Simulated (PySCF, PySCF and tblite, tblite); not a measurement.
# C₄H₉O+: a path driven as pyramidal inversion, and NMR exchange

Aim: the barrier and rate of pyramidal inversion in C₄H₉O+ (`C=C[O+](C)C`), and what it does to NMR lines.

Programs: PySCF 2.14.0 with density-fitted response routines of our own, and tblite 0.8.0. All values are computed, except where a source is named. Atoms count from 0 throughout.

### 1 The molecule as given

14 atoms, charge 1, multiplicity 1; geometry from: force field or distance geometry start.

Bonds of the start (Å): C0–C1 1.34, C0–H5 1.08, C0–H6 1.09, C1–H7 1.08, C1–O2 1.40, C3–H10 1.09, C3–H8 1.08, C3–H9 1.10, C4–H11 1.10, C4–H12 1.10, C4–H13 1.10, O2–C3 1.43, O2–C4 1.43.

### 2 GFN2-xTB relaxation, start minimum

Job settings and geometry (Å):

```
{"job": {"xc": "GFN2-xTB", "basis": "xTB", "kind": "relax"}, "charge": 1, "multiplicity": 1}
C      1.742100     0.569200     1.207300
C      0.977800    -0.184300     0.396800
O     -0.296200     0.183100    -0.055500
C     -0.370500     0.425700    -1.466700
C     -1.361700    -0.616800     0.457900
H      2.710100     0.232500     1.531800
H      1.411600     1.549100     1.564200
H      1.305800    -1.157900     0.048200
H     -1.333500     0.854600    -1.715900
H     -0.245100    -0.518400    -2.008900
H      0.404700     1.126700    -1.761400
H     -2.329100    -0.174300     0.185600
H     -1.312300    -0.658400     1.553700
H     -1.304400    -1.631300     0.040700
```

The run is started by

```
$ OMP_NUM_THREADS=1 python ens_run.py task.json out
```

This one command runs the whole study; its stages follow in the order run.

The log of the run:

```text
step      E/eV     max force
  0    -454.63645    2.210
  1    -454.71606    1.397
  2    -454.74214    0.424
  3    -454.74935    0.194
  4    -454.75214    0.109
  5    -454.75421    0.146
  6    -454.75676    0.145
  7    -454.75920    0.117
  8    -454.76102    0.088
  9    -454.76217    0.077
 10    -454.76299    0.067
 11    -454.76356    0.059
 12    -454.76392    0.052
 13    -454.76417    0.043
 14    -454.76436    0.033
 15    -454.76448    0.020
 16    -454.76454    0.018
 17    -454.76458    0.019
 18    -454.76463    0.016
 19    -454.76466    0.017
 20    -454.76469    0.010
 21    -454.76470    0.012
 22    -454.76472    0.016
 23    -454.76474    0.020
 24    -454.76477    0.016
 25    -454.76478    0.008
 26    -454.76478    0.003
```

Relaxing gained 0.128 eV and moved the atoms by 0.04 Å on average (rms).

### 3 Relaxed scan, inversion

Job settings and geometry (Å):

```
{"job": {"xc": "GFN2-xTB", "basis": "xTB", "coordinate": [["t", [4, 1, 3, 2], 0.3333333333333333], ["t", [1, 3, 4, 2], 0.3333333333333333], ["t", [3, 4, 1, 2], 0.3333333333333333]], "kind": "drive"}, "charge": 1, "multiplicity": 1}
C      1.714369     0.561025     1.189487
C      0.985185    -0.195189     0.402989
O     -0.315721     0.262087    -0.023237
C     -0.362600     0.422658    -1.458529
C     -1.356631    -0.615426     0.461173
H      2.686248     0.234319     1.516050
H      1.378087     1.524793     1.535777
H      1.258942    -1.168148     0.018916
H     -1.328239     0.854167    -1.720502
H     -0.228183    -0.530839    -1.973870
H      0.429778     1.113874    -1.744919
H     -2.319144    -0.181923     0.191003
H     -1.275987    -0.664195     1.546904
H     -1.266782    -1.617677     0.036594
```

The log of the run:

```text
point  coordinate     E/eV
  0     25.800     -454.72049
  1     18.200     -454.61068
  2      9.800     -454.48338
  3      0.700     -454.39684
  4     -8.600     -454.39449
  5    -17.100     -454.44904
  6    -25.300     -454.68013
  7    -31.700     -454.70102
```

The highest point is number 4, 7.5 kcal/mol above the first.

### 4 Nudged elastic band, leg 1

Changed since step 3:

```diff
@@ -1,2 +1,2 @@
-{"job": {"xc": "GFN2-xTB", "basis": "xTB", "coordinate": [["t", [4, 1, 3, 2], 0.3333333333333333], ["t", [1, 3, 4, 2], 0.3333333333333333], ["t", [3, 4, 1, 2], 0.3333333333333333]], "kind": "drive"}, "charge": 1, "multiplicity": 1}
+{"job": {"xc": "GFN2-xTB", "basis": "xTB", "kind": "neb"}, "charge": 1, "multiplicity": 1}
 C      1.714369     0.561025     1.189487
```

The log of the run:

```text
image   E - E0 / eV
  0       0.0000
  1       0.2490
  2       0.2559
  3       0.1369
  4       0.0589
  5       0.0350
  6       0.0064
```

The highest point is number 2, 5.9 kcal/mol above the first.

### 5 Saddle search, leg 1

Job settings and geometry (Å):

```
{"job": {"xc": "GFN2-xTB", "basis": "xTB", "kind": "saddle"}, "charge": 1, "multiplicity": 1}
C      1.450148     0.598513     1.070124
C      1.104652    -0.435488     0.338920
O     -0.149099    -0.532239    -0.368070
C     -0.286182     0.424022    -1.457294
C     -1.306621    -0.657997     0.507052
H      2.401564     0.610108     1.572119
H      0.822286     1.465263     1.204475
H      1.697018    -1.323926     0.176251
H     -1.118961     1.104646    -1.286980
H     -0.459120    -0.144091    -2.372599
H      0.632202     1.000168    -1.558968
H     -2.021262     0.144694     0.333013
H     -0.988476    -0.635302     1.548343
H     -1.778148    -1.618373     0.293614
```

The log of the run:

```text
step      E/eV     max force
  0    -454.50886   0.0387
  1    -454.49844   0.1381
  2    -454.50952   0.0400
  3    -454.51015   0.0369
  4    -454.51159   0.0612
  5    -454.51451   0.0738
  6    -454.52025   0.0745
  7    -454.52624   0.1211
  8    -454.53375   0.1400
  9    -454.54251   0.1149
 10    -454.54583   0.3762
 11    -454.54770   0.0760
 12    -454.55737   0.0815
 13    -454.56430   0.0911
 14    -454.57413   0.0930
 15    -454.58342   0.0766
 16    -454.59625   0.0739
 17    -454.61120   0.1432
 18    -454.60305   0.0532
 19    -454.61182   0.0633
 20    -454.61939   0.0630
 21    -454.62828   0.0598
 22    -454.63601   0.1396
 23    -454.63228   0.0354
 24    -454.63649   0.0533
 25    -454.64065   0.0575
 26    -454.64485   0.0403
 27    -454.65025   0.0731
 28    -454.65528   0.0852
 29    -454.65969   0.0897
 30    -454.66319   0.0888
 31    -454.66620   0.0873
 32    -454.66699   0.0395
 33    -454.66721   0.0144
 34    -454.66723   0.0024
lowest wavenumbers (cm-1): -192.1 101.3 262.3 308.6 339.9 409.0
```

Point group C1; 1 imaginary mode, 192i cm⁻¹, carried by H9, H10, H8. It was not shown to link both ends.

The saddle lies 3.7 kcal/mol below the top of the band, so the search moved to another arrangement of the atoms than the band's.

### 6 Saddle search, leg 1

Job settings and geometry (Å):

```
{"job": {"xc": "GFN2-xTB", "basis": "xTB", "kind": "saddle"}, "charge": 1, "multiplicity": 1}
C      1.579592     0.579735     1.122421
C      1.105672    -0.380164     0.361443
O     -0.183876    -0.295140    -0.254211
C     -0.327041     0.435876    -1.490177
C     -1.353377    -0.651981     0.512702
H      2.553348     0.486121     1.570068
H      1.036454     1.487331     1.331633
H      1.611105    -1.305626     0.123643
H     -1.265220     0.989863    -1.480674
H     -0.320909    -0.264208    -2.327947
H      0.501176     1.137143    -1.588904
H     -2.171181     0.026157     0.270787
H     -1.122368    -0.567651     1.574351
H     -1.643376    -1.677455     0.274865
```

The log of the run:

```text
step      E/eV     max force
  0    -454.39449   0.3192
  1    -454.39122   0.1181
  2    -454.39640   0.2386
  3    -454.39472   0.0611
  4    -454.39852   0.0663
  5    -454.40208   0.0862
  6    -454.40763   0.0529
  7    -454.41305   0.1489
  8    -454.41003   0.0396
  9    -454.41342   0.0526
 10    -454.41661   0.0653
 11    -454.42060   0.0360
 12    -454.42680   0.0797
 13    -454.42243   0.0288
 14    -454.42491   0.0375
 15    -454.42728   0.0471
 16    -454.42996   0.0264
 17    -454.43457   0.0366
 18    -454.43916   0.0445
 19    -454.44358   0.0548
 20    -454.44722   0.0947
 21    -454.45311   0.0525
 22    -454.46059   0.0771
 23    -454.46814   0.0935
 24    -454.47538   0.1329
 25    -454.48292   0.1393
 26    -454.49082   0.0967
 27    -454.49999   0.1433
 28    -454.50797   0.2033
 29    -454.51595   0.1690
 30    -454.51953   0.2740
 31    -454.52726   0.0842
 32    -454.52920   0.1590
 33    -454.52909   0.0425
 34    -454.53079   0.0405
 35    -454.53206   0.0995
 36    -454.53161   0.0102
 37    -454.53244   0.0384
 38    -454.53198   0.0067
 39    -454.53245   0.0147
 40    -454.53288   0.0154
 41    -454.53326   0.0087
 42    -454.53371   0.0238
 43    -454.53411   0.0226
 44    -454.53451   0.0498
 45    -454.53434   0.0035
lowest wavenumbers (cm-1): -286.5 40.7 126.4 151.2 293.0 387.5
```

Point group C1; 1 imaginary mode, 286i cm⁻¹, carried by O2. It was not shown to link both ends.

### 7 DFT refinement, start: PBE0-D3(BJ)/def2-SVP

Job settings and geometry (Å):

```
{"job": {"xc": "PBE0", "basis": "def2-SVP", "kind": "refine"}, "charge": 1, "multiplicity": 1}
C      1.714369     0.561025     1.189487
C      0.985185    -0.195189     0.402989
O     -0.315721     0.262087    -0.023237
C     -0.362600     0.422658    -1.458529
C     -1.356631    -0.615426     0.461173
H      2.686248     0.234319     1.516050
H      1.378087     1.524793     1.535777
H      1.258942    -1.168148     0.018916
H     -1.328239     0.854167    -1.720502
H     -0.228183    -0.530839    -1.973870
H      0.429778     1.113874    -1.744919
H     -2.319144    -0.181923     0.191003
H     -1.275987    -0.664195     1.546904
H     -1.266782    -1.617677     0.036594
```

The log of the run:

```text
step      E/eV     max force
  0     -6320.68193   1.0399
  1     -6320.78971   0.2622
  2     -6320.79369   0.0932
  3     -6320.79474   0.0709
  4     -6320.79485   0.0212
  5     -6320.79486   0.0174
  6     -6320.79487   0.0062
```

Wall time 45 s (1 thread of Intel Xeon Platinum 8488C, shared host); peak memory 0.56 GiB.

The energy fell by 0.113 eV, and the atoms moved 0.08 Å (root mean square).

**DFT refinement, saddle of leg 1: PBE0-D3(BJ)/def2-SVP**

Job settings and geometry (Å):

```
{"job": {"xc": "PBE0", "basis": "def2-SVP", "kind": "refine"}, "charge": 1, "multiplicity": 1}
C      1.805004     0.778633     0.749140
C      0.887513    -0.159661     0.795654
O     -0.268454    -0.177217    -0.022257
C     -0.356954     0.647311    -1.198795
C     -1.361446    -1.071671     0.247284
H      2.655553     0.706353     1.403175
H      1.774197     1.636661     0.101796
H      0.916572    -1.014131     1.453311
H     -0.703000     1.648967    -0.934048
H     -1.058845     0.186258    -1.892334
H      0.624876     0.700374    -1.670509
H     -2.295197    -0.506339     0.241209
H     -1.225017    -1.513376     1.232978
H     -1.394802    -1.862163    -0.506602
```

The log of the run:

```text
step      E/eV     max force
  0     -6320.63691   0.8632
  1     -6320.69061   0.3733
  2     -6320.69569   0.2032
  3     -6320.69638   0.1447
  4     -6320.69637   0.1163
  5     -6320.69585   0.1218
  6     -6320.69428   0.1320
  7     -6320.69620   0.1033
  8     -6320.69691   0.1081
  9     -6320.69739   0.0665
 10     -6320.69658   0.1349
 11     -6320.69802   0.0560
 12     -6320.69763   0.1155
 13     -6320.69758   0.0602
 14     -6320.69750   0.0540
 15     -6320.69825   0.0450
 16     -6320.69841   0.0186
 17     -6320.69841   0.0900
 18     -6320.69858   0.0332
 19     -6320.69888   0.0466
 20     -6320.69910   0.0911
 21     -6320.69867   0.0433
 22     -6320.69870   0.0316
 23     -6320.69890   0.0768
 24     -6320.69868   0.0201
```

Wall time 2.7 min (1 thread of Intel Xeon Platinum 8488C, shared host); peak memory 0.56 GiB.

Why it failed: The run ended before it met its thresholds. Numbers from the part that failed are no properties of the molecule.

[end of part 1 of 2]
